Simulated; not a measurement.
`CC(=N)C(N)F` → `[CH]F` + `CC(=N)N`  (formal loss of a carbene)

Gas-phase electronic energies from the program, PBE0-D4/def2-TZVP geometries. CBS: MP2 limit from def2 TZ/QZ plus the TZ coupled-cluster correction, frozen cores. This one scheme is used for every species. DFT in def2-TZVPP. One conformer a species, not always the lowest.

`CC(=N)C(N)F`:

```xyz
13

C    -1.188    1.312   -0.476
C    -0.592    0.161    0.265
N    -1.090   -0.240    1.355
C     0.600   -0.521   -0.396
N     1.367   -1.261    0.517
F     1.352    0.473   -1.054
H    -0.477    2.137   -0.539
H    -2.092    1.640    0.034
H    -1.427    1.028   -1.505
H    -0.558   -1.043    1.699
H     0.244   -1.185   -1.192
H     2.072   -1.826    0.067
H     1.792   -0.674    1.224
```

`[CH]F`:

```xyz
3

C    -0.460   -0.103    0.193
F     0.600    0.491    0.656
H    -0.140   -0.388   -0.849
```

`CC(=N)N`:

```xyz
10

C    -0.331    1.124   -0.440
C     0.165   -0.059    0.335
N     0.812    0.121    1.415
N    -0.192   -1.275   -0.204
H    -0.047    2.035    0.079
H     0.098    1.136   -1.446
H    -1.419    1.087   -0.543
H     1.084   -0.765    1.841
H     0.277   -2.096    0.140
H    -0.447   -1.307   -1.176
```

CCSD(T)/CBS gives +365.8 kJ/mol.

(1) Another level gave +383.4 kJ/mol. Which?
A. ωB97X-V/def2-TZVPP
B. PBE0-D4/def2-TZVPP
C. HF/def2-TZVPP
D. PBE0/def2-TZVPP

Largest T1 diagnostic among the species: 0.018.

## Answers

(1) B. PBE0-D4 383.4, HF/def2-TZVPP 312.8, ωB97X-V 370.0, PBE0 376.7 kJ/mol.

From PBE to PBE0 (25 % exact exchange), in def2-TZVPP and without D4, ΔE moves by +9.6 kJ/mol. In def2-TZVPP, CCSD(T) changes the Hartree–Fock value by +49.3 kJ/mol (the triples alone add +4.0 kJ/mol) and MP2 changes it by +73.3 kJ/mol. The D4 term adds +12.3 kJ/mol with B3LYP and +6.7 kJ/mol with PBE0; it sums over pairs of atoms, weighted by their polarisabilities, and B3LYP, whose exchange is more repulsive, gets the larger term.

B3LYP here is the variant with VWN-RPA as its local correlation; programs differ in this.

CCSD(T)/CBS has its own doubt, a few kJ/mol and more with outer-core shells, so smaller differences from it don't rank the levels.

Wall times of runs on species here (3 to 13 atoms): PBE0-D4/def2-TZVPP single point (3 runs), 0.71 to 3.5 s each on 2 to 4 threads; wB97X-V/def2-TZVPP single point (3 runs), 1.5 to 9 s each on 2 to 4 threads; PBE0-D4/def2-TZVP relaxation (3 runs), 6 to 49 s each on 2 to 4 threads; PBE0-D4/def2-TZVP vibrational analysis (2 runs), 5.5 s to 2.1 min each on 2 threads; CCSD(T)/def2-TZVPP single point (3 runs), 1.8 s to 6.7 min each on 2 to 4 threads. The processor was Arm Neoverse V1 (where recorded). Some hosts were shared, so the times are rough. The program was a development build.
